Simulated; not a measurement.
Lattice constant a (Å) of 24 elemental metals, computed with r²SCAN (plane waves, PAW) and with HSE06 (PAW). The set holds measured phases with no doubt noted on the run or the magnetic state but for the caveats below. 19 more of the class have both values but aren't in it, for one of these reasons: built or high-temperature cells, doubts on the run or the magnetic state, unlike cells, values of zero, layered or molecular crystals, cells that aren't cubic. Solids without a value at one level (not run, failed, or a magnetic order lost), or held back for tests, aren't counted.

All rows, in order of the shift (worked out from unrounded values):

```json
[
 {"solid": "bcc V", "r²SCAN": "2.982", "HSE06": "2.962", "shift (%)": "-0.67"},
 {"solid": "fcc Rh", "r²SCAN": "3.800", "HSE06": "3.779", "shift (%)": "-0.55"},
 {"solid": "fcc Ir", "r²SCAN": "3.844", "HSE06": "3.825", "shift (%)": "-0.51"},
 {"solid": "bcc Mo", "r²SCAN": "3.151", "HSE06": "3.136", "shift (%)": "-0.46"},
 {"solid": "bcc Cs", "r²SCAN": "6.273", "HSE06": "6.247", "shift (%)": "-0.42"},
 {"solid": "bcc Li", "r²SCAN": "3.477", "HSE06": "3.463", "shift (%)": "-0.41"},
 {"solid": "fcc Pt", "r²SCAN": "3.940", "HSE06": "3.926", "shift (%)": "-0.37"},
 {"solid": "bcc Rb", "r²SCAN": "5.747", "HSE06": "5.728", "shift (%)": "-0.33"},
 {"solid": "bcc K", "r²SCAN": "5.348", "HSE06": "5.331", "shift (%)": "-0.32"},
 {"solid": "bcc Nb", "r²SCAN": "3.303", "HSE06": "3.296", "shift (%)": "-0.22"},
 {"solid": "bcc W", "r²SCAN": "3.169", "HSE06": "3.163", "shift (%)": "-0.18"},
 {"solid": "fcc Pd", "r²SCAN": "3.908", "HSE06": "3.909", "shift (%)": "+0.02"},
 {"solid": "bcc Ta", "r²SCAN": "3.305", "HSE06": "3.306", "shift (%)": "+0.04"},
 {"solid": "fcc Au", "r²SCAN": "4.125", "HSE06": "4.126", "shift (%)": "+0.04"},
 {"solid": "bcc Na", "r²SCAN": "4.223", "HSE06": "4.225", "shift (%)": "+0.05"},
 {"solid": "fcc Pb", "r²SCAN": "4.994", "HSE06": "4.998", "shift (%)": "+0.09"},
 {"solid": "fcc Sr", "r²SCAN": "6.101", "HSE06": "6.119", "shift (%)": "+0.29"},
 {"solid": "fcc Ca", "r²SCAN": "5.568", "HSE06": "5.591", "shift (%)": "+0.41"},
 {"solid": "fcc Al", "r²SCAN": "3.992", "HSE06": "4.019", "shift (%)": "+0.68"},
 {"solid": "fcc Ag", "r²SCAN": "4.104", "HSE06": "4.140", "shift (%)": "+0.88"},
 {"solid": "fcc Ni", "r²SCAN": "3.478", "HSE06": "3.511", "shift (%)": "+0.95"},
 {"solid": "bcc Ba", "r²SCAN": "5.070", "HSE06": "5.123", "shift (%)": "+1.04"},
 {"solid": "fcc Cu", "r²SCAN": "3.577", "HSE06": "3.633", "shift (%)": "+1.57"},
 {"solid": "bcc Fe", "r²SCAN": "2.866", "HSE06": "2.912", "shift (%)": "+1.59"}
]
```

The shift from r²SCAN to HSE06 has a median of +0.03 %, and eight in ten lie between -0.50 % and +1.01 %; HSE06 is the larger in 13 of 24.

The program's runs of these crystals have no spin polarisation, but for bcc Fe, fcc Ni. A magnetic state wasn't tried for fcc Pd, bcc V, fcc Pt, fcc Rh with meta-GGA or hybrid levels, which favour moments.

Density-functional runs with spin start from parallel moments for bcc Fe, parallel moments for fcc Ni.

Spin–orbit coupling is left out, also for the solids with elements from indium on (bcc Ta, fcc Pt, bcc Ba, bcc W, fcc Ir, bcc Cs, fcc Pb, fcc Au); its size isn't shown.

The program's density-functional and Hartree–Fock values are scalar-relativistic unless marked +SOC, with PAW data made under PBE.
